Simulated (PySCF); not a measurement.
# UBP86/pcseg-0 run of C2H4NO (SMILES C=CN[O])

Aim: the vertical ionisation energy of C2H4NO at UBP86/pcseg-0, from 2 runs. 

Program for the calculation: PySCF 2.14.0.

## (1) The molecule

The species is C2H4NO (8 atoms), meant as a doublet with charge 0. SMILES: `C=CN[O]`. The shape is that of a GFN2-xTB optimisation.

Bond lengths: C1–C2 1.345 Å, C2–N3 1.357 Å, N3–O4 1.267 Å, C1–H5 1.075 Å, C1–H6 1.073 Å, C2–H7 1.081 Å, N3–H8 1.025 Å. Angles: C1–C2–N3 123.2°, C2–N3–O4 125.5°, C1–C2–H7 122.5°, N3–C2–H7 114.3°, C2–C1–H5 119.8°, C2–C1–H6 121.6°, C2–N3–H8 117.6°, O4–N3–H8 116.9°, H5–C1–H6 118.6°.

## (2) The energy at UBP86/pcseg-0

Input file input.xyz:

```xyz
8

C      0.124930     0.855050    -0.849160
C      0.224840     0.268600     0.357480
N     -0.247070    -0.976850     0.620060
O     -0.828460    -1.733170    -0.213050
H     -0.347540     0.331430    -1.661070
H      0.507460     1.841150    -1.027330
H      0.690810     0.754740     1.202550
H     -0.124970    -1.340950     1.570510
```

Input file run.py:

```python
# C=CN[O]
from pyscf import gto, dft

mol = gto.M(
    atom='input.xyz',
    max_memory=1860,
    basis='pcseg-0',
    spin=1,
    verbose=3,
)

mf = dft.UKS(mol, xc='bp86')
mf.grids.level = 4
mf.conv_tol = 1e-10
mf.kernel()
if not mf.converged:
    mf = mf.newton().run(mf.mo_coeff, mf.mo_occ)

etot = mf.e_tot
print('E(%s) = %.9f' % ('BP86', etot))
```

The run is started by

```console
$ OMP_NUM_THREADS=1 python run.py
```

Log:

```text
WARN: HOMO -0.20527618090064 >= LUMO -0.205276180900641

converged SCF energy = -207.935783247357  <S^2> = 0.75783063  2S+1 = 2.0078154
E(BP86) = -207.935783247
```

Run time: 11 s. Hardware: 1 thread of Arm Neoverse V1, shared host; peak memory 0.27 GiB.

## (3) The singlet cation at the same level

Input file input.py:

```python
from pyscf import gto, dft

system = gto.M(
    atom=[
    ('C', (0.124930, 0.855050, -0.849160)),
    ('C', (0.224840, 0.268600, 0.357480)),
    ('N', (-0.247070, -0.976850, 0.620060)),
    ('O', (-0.828460, -1.733170, -0.213050)),
    ('H', (-0.347540, 0.331430, -1.661070)),
    ('H', (0.507460, 1.841150, -1.027330)),
    ('H', (0.690810, 0.754740, 1.202550)),
    ('H', (-0.124970, -1.340950, 1.570510)),
],
    charge=1,
    verbose=4,
    max_memory=1860,
    spin=0,
    basis='pcseg-0',
)

mf = dft.RKS(system, xc='bp86')
mf.conv_tol = 1e-10
mf.grids.level = 4
mf.kernel()
if not mf.converged:
    mf = mf.newton().run(mf.mo_coeff, mf.mo_occ)

energy = mf.e_tot
print('E(%s) = %.9f' % ('BP86', energy))
```

The run is started by

```console
$ OMP_NUM_THREADS=1 python input.py
```

Log:

```text
PySCF version 2.14.0

[... 81 lines left out ...]
converged SCF energy = -207.632119575494
E(BP86) = -207.632119575
```

Wall time 6.6 s (1 thread of Arm Neoverse V1, shared host); peak memory 0.27 GiB.

## (4) Summary of results

At UBP86/pcseg-0:

| quantity | value |
| --- | --- |
| doublet C2H4NO: total energy | -207.93578 Eh |
| doublet C2H4NO: dipole moment | 3.04 D |
| doublet C2H4NO: HOMO energy (highest over α and β) | -4.50 eV |
| doublet C2H4NO: LUMO energy (lowest over α and β) | -3.26 eV |
| doublet C2H4NO: ⟨S²⟩ | 0.758 |
| singlet cation: total energy | -207.63212 Eh |
| singlet cation: HOMO energy | -13.89 eV |
| singlet cation: LUMO energy | -12.01 eV |
| singlet cation: HOMO–LUMO gap | 1.88 eV |
| vertical ionisation energy (to the singlet cation) | 8.263 eV |

**Reading.** Removing an electron at fixed nuclei costs 8.26 eV (797 kJ/mol). Only the singlet of the ionised species was computed; a triplet could lie lower. Mulliken charges (doublet C2H4NO) run from -0.40 on C1 to +0.33 on H8; they depend strongly on the basis. Mulliken charges (singlet cation) run from -0.24 on C1 to +0.43 on H8; they depend strongly on the basis.
